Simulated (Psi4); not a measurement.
# BN2H5 (SMILES NBN): B3LYP/6-311+G(d,p)

What is the vertical singlet–triplet gap of BN2H5 at B3LYP/6-311+G**? 

The calculation is run with Psi4 1.11.

2 further runs of the same task are left out: 2 set aside as unsound or not needed.

**1. Starting point**

The species is BN2H5 (8 atoms), meant as a singlet with charge 0. SMILES: `NBN`. The shape is that of a PBE0-D4/def2-TZVP optimisation.

Bond lengths: N1–B2 1.409 Å, B2–N3 1.409 Å, N1–H4 1.005 Å, N1–H5 1.002 Å, B2–H6 1.200 Å, N3–H7 1.003 Å, N3–H8 1.005 Å. Angles: N1–B2–N3 122.9°, N1–B2–H6 118.5°, N3–B2–H6 118.5°, B2–N1–H4 124.5°, B2–N1–H5 121.9°, B2–N3–H7 121.9°, B2–N3–H8 124.5°, H4–N1–H5 113.6°, H7–N3–H8 113.6°.

**2. A single-point energy at B3LYP/6-311+G(d,p)**

The input, bh5n2.in:

```
memory 1600 MB

molecule {
  0 1
  N     -0.971000     0.516500    -0.581100
  B      0.194200     0.386600     0.200500
  N      0.848200    -0.845200     0.401400
  H     -1.426800    -0.244500    -1.053400
  H     -1.423900     1.400900    -0.713700
  H      0.649700     1.368600     0.718000
  H      1.676700    -0.919800     0.960900
  H      0.545000    -1.720300     0.011600
  symmetry c1
}

set basis 6-311+G**
set reference rks
set puream true
set e_convergence 1e-09
set d_convergence 1e-08
set scf_type pk
set dft_radial_points 99
set dft_spherical_points 590

energy_value, wavefunction = energy('b3lyp', return_wfn=True)
oeprop(wavefunction, 'DIPOLE', 'MULLIKEN_CHARGES', 'WIBERG_LOWDIN_INDICES')
```

Run with:

```
$ psi4 -i bh5n2.in -o bh5n2.out -n 1
```

bh5n2.out:

```text
[...]
  Running in c1 symmetry.
[...]
  Nuclear repulsion =   68.852594815844668
[...]
  Multiplicity = 1
[...]
  Nalpha       = 12
  Nbeta        = 12
[...]
    Number of basis functions: 96
[...]
   @RKS iter   1:  -136.93818339558203   -1.81698e-01   1.21077e-02 DIIS/ADIIS
[...]
   @RKS iter  11:  -137.50197234117934   -1.10845e-12   6.33213e-10 DIIS
[...]
    Orbital Energies [Eh]
    ---------------------
    Doubly Occupied:
       1A    -14.289507     2A    -14.289496     3A     -6.726477
       4A     -0.867785     5A     -0.838541     6A     -0.525612
       7A     -0.514433     8A     -0.489609     9A     -0.429074
      10A     -0.337169    11A     -0.315647    12A     -0.245924
[...]
  @RKS Final Energy:  -137.50197234117934
   => Energetics <=
    Nuclear Repulsion Energy =             68.8525948158446681
    One-Electron Energy =                -321.4210526104280348
    Two-Electron Energy =                 131.1287495013210105
    DFT Exchange-Correlation Energy =     -16.0622640479169903
    Empirical Dispersion Energy =           0.0000000000000000
    VV10 Nonlocal Energy =                  0.0000000000000000
    Total Energy =                       -137.5019723411793393
[...]
 Multipole Moments:
 ------------------------------------------------------------------------------------
     Multipole            Electronic (a.u.)      Nuclear  (a.u.)        Total (a.u.)
 ------------------------------------------------------------------------------------
 L = 1.  Multiply by 2.5417464519 to convert [e a0] to [Debye]
 Dipole X            :          0.0028530           -0.2026103           -0.1997573
 Dipole Y            :          0.0058966           -0.4364850           -0.4305883
 Dipole Z            :          0.0030679           -0.2298172           -0.2267493
 Magnitude           :                                                    0.5260461
[...]
  Mulliken Charges: (a.u.)
   Center  Symbol    Alpha    Beta     Spin     Total
       1     N     3.81688  3.81688  0.00000 -0.63376
       2     B     2.30317  2.30317  0.00000  0.39367
       3     N     3.81687  3.81687  0.00000 -0.63374
       4     H     0.38702  0.38702  0.00000  0.22597
       5     H     0.37440  0.37440  0.00000  0.25120
       6     H     0.54025  0.54025  0.00000 -0.08050
       7     H     0.37441  0.37441  0.00000  0.25119
       8     H     0.38701  0.38701  0.00000  0.22598
   Total alpha = 12.00000, Total beta = 12.00000, Total charge = -0.00000
[...]
```

Run time: 13 s. Hardware: 1 thread of Intel Xeon 6975P-C (Granite Rapids), shared host; peak memory 0.75 GiB.

**3. The triplet**

The input, bh5n2.inp:

```
memory 1.6 GB

molecule mol {
  0 3
  N     -0.971000     0.516500    -0.581100
  B      0.194200     0.386600     0.200500
  N      0.848200    -0.845200     0.401400
  H     -1.426800    -0.244500    -1.053400
  H     -1.423900     1.400900    -0.713700
  H      0.649700     1.368600     0.718000
  H      1.676700    -0.919800     0.960900
  H      0.545000    -1.720300     0.011600
  symmetry c1
}

set globals {
  basis                6-311+G**
  reference            uks
  puream               true
  e_convergence        1e-09
  d_convergence        1e-08
  scf_type             pk
  dft_radial_points    99
  dft_spherical_points 590
  maxiter              200
}

energy_value, wavefunction = energy("b3lyp", return_wfn=True)
oeprop(wavefunction, "WIBERG_LOWDIN_INDICES", "LOWDIN_CHARGES", "MAYER_INDICES", title="B3LYP")
print_variables()
```

Run with:

```
$ psi4 -n 1 bh5n2.inp bh5n2.out
```

bh5n2.out:

```text
[...]
  Running in c1 symmetry.
[...]
  Nuclear repulsion =   68.852594815844668
[...]
  Multiplicity = 3
[...]
  Nalpha       = 13
  Nbeta        = 11
[...]
    Number of basis functions: 96
[...]
   @UKS iter   1:  -136.78983955733639   -3.33540e-02   1.03508e-02 ADIIS/DIIS
[...]
   @UKS iter  13:  -137.29491821694864   -5.99698e-12   5.12197e-09 DIIS
[...]
   @S^2 Observed:                2.022557224E+00
[...]
    Orbital Energies [Eh]
    ---------------------
    Alpha Occupied:
       1A    -14.424956     2A    -14.424938     3A     -6.812148
       4A     -0.988497     5A     -0.960992     6A     -0.629444
       7A     -0.610363     8A     -0.589885     9A     -0.538893
      10A     -0.446388    11A     -0.409504    12A     -0.391187
      13A     -0.078870
    Alpha Virtual:
      14A     -0.032869    15A     -0.026958    16A     -0.008809
      17A      0.015865    18A      0.046507    19A      0.046706
      20A      0.073401    21A      0.092207    22A      0.093551
      23A      0.096478    24A      0.110212    25A      0.119283
[...]
  @UKS Final Energy:  -137.29491821694864
   => Energetics <=
    Nuclear Repulsion Energy =             68.8525948158446681
    One-Electron Energy =                -318.9176050713432460
    Two-Electron Energy =                 128.6878859676575928
    DFT Exchange-Correlation Energy =     -15.9177939291076616
    Empirical Dispersion Energy =           0.0000000000000000
    VV10 Nonlocal Energy =                  0.0000000000000000
    Total Energy =                       -137.2949182169486448
[...]
 Multipole Moments:
 ------------------------------------------------------------------------------------
     Multipole            Electronic (a.u.)      Nuclear  (a.u.)        Total (a.u.)
 ------------------------------------------------------------------------------------
 L = 1.  Multiply by 2.5417464519 to convert [e a0] to [Debye]
 Dipole X            :          0.5590581           -0.2026103            0.3564478
 Dipole Y            :          1.2040547           -0.4364850            0.7675697
 Dipole Z            :          0.6346305           -0.2298172            0.4048133
 Magnitude           :                                                    0.9381323
[...]
```

It took 23 s on 1 thread of Intel Xeon 6975P-C (Granite Rapids), shared host; peak memory 0.76 GiB.

**4. Results**

At B3LYP/6-311+G**:

| quantity | value |
| --- | --- |
| singlet: total energy | -137.50197 Eh |
| singlet: dipole moment | 1.34 D |
| singlet: HOMO energy | -6.69 eV |
| singlet: LUMO energy | -0.13 eV |
| singlet: HOMO–LUMO gap | 6.56 eV |
| triplet: total energy | -137.29492 Eh |
| triplet: dipole moment | 2.38 D |
| triplet: HOMO energy (highest over α and β) | -2.15 eV |
| triplet: ⟨S²⟩ | 2.023 |
| vertical energy of the triplet above the singlet | 5.634 eV |

What this shows: At this shape the triplet lies 5.63 eV (544 kJ/mol) above the singlet.
